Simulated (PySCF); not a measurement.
Donors bound to Al(Cl)3. All species are isolated molecules in the gas phase. One relaxed conformer stands for each flexible species; it need not be the lowest. Strings in code marks are SMILES.

Method: PySCF with TPSSh-D3(BJ)/def2-TZVP // PBE0-D3(BJ)/def2-SVP. All candidates: neutral, multiplicity 1. Excitations are Tamm–Dancoff values on a coarser integration grid. The basis has no diffuse functions, so Rydberg states are missing or too high.

The dipole moment comes out as 6.40 D and the HOMO comes out as -7.70 eV. The T1 excitation (TDA) comes out as 7.26 eV.

Say which member has these values.
A) `COC`
B) [Al(Cl)3(N(CH3)3)]
C) [Al(Cl)3(CH3CN)]
D) `CN(C)C`

B, [Al(Cl)3(N(CH3)3)]. The others give [Al(Cl)3(CH3CN)]: 9.79 D, -7.44 eV, 5.03 eV; `COC`: 1.13 D, -6.58 eV, 6.97 eV; `CN(C)C`: 0.39 D, -5.36 eV, 5.67 eV
